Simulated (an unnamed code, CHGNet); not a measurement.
# 1T (CdI2-type) SnSe2: volume per atom by level of theory

No measured value is used here.

```json
[
 {"level (code)": "CHGNet-r²SCAN", "value (Å³/atom)": "27.30"},
 {"level (code)": "LDA (unnamed code)", "value (Å³/atom)": "24.57"},
 {"level (code)": "PBE (unnamed code)", "value (Å³/atom)": "30.40"},
 {"level (code)": "PBEsol (unnamed code)", "value (Å³/atom)": "25.90"},
 {"level (code)": "revPBE (unnamed code)", "value (Å³/atom)": "40.27"},
 {"level (code)": "PBE-D3(BJ) (unnamed code)", "value (Å³/atom)": "25.57"},
 {"level (code)": "PBE-D4 (unnamed code)", "value (Å³/atom)": "25.53"},
 {"level (code)": "rVV10 (unnamed code)", "value (Å³/atom)": "(withheld)"},
 {"level (code)": "r²SCAN+SOC (unnamed code)", "value (Å³/atom)": "27.81"},
 {"level (code)": "HSE06 (unnamed code)", "value (Å³/atom)": "(withheld)"},
 {"level (code)": "PBE0-D4 (unnamed code)", "value (Å³/atom)": "(withheld)"}
]
```

Question: Some entries are withheld; supply them.

Answer: 
- rVV10 (unnamed code), value (Å³/atom): 27.03
- HSE06 (unnamed code), value (Å³/atom): 29.26
- PBE0-D4 (unnamed code), value (Å³/atom): 25.15

LDA: LDA has no dispersion term either, though it tends to give short spacings of layers, chains or molecules. PBE, revPBE, r²SCAN+SOC, HSE06: the layers are held too weakly and the cell comes out too large, with a shallow minimum; the fitted revPBE volume is therefore rough. PBE, PBEsol, revPBE, r²SCAN+SOC, HSE06: the cell comes from a level without a dispersion term, which matters for the spacing of layers, chains or molecules. Cutoffs and k meshes differ between the levels. The unnamed code's density-functional and Hartree–Fock values are scalar-relativistic unless marked +SOC, with PAW data made under PBE.

Machine-learned potentials (CHGNet-r²SCAN) are trained on DFT data: a solid inside that data is no test of them.
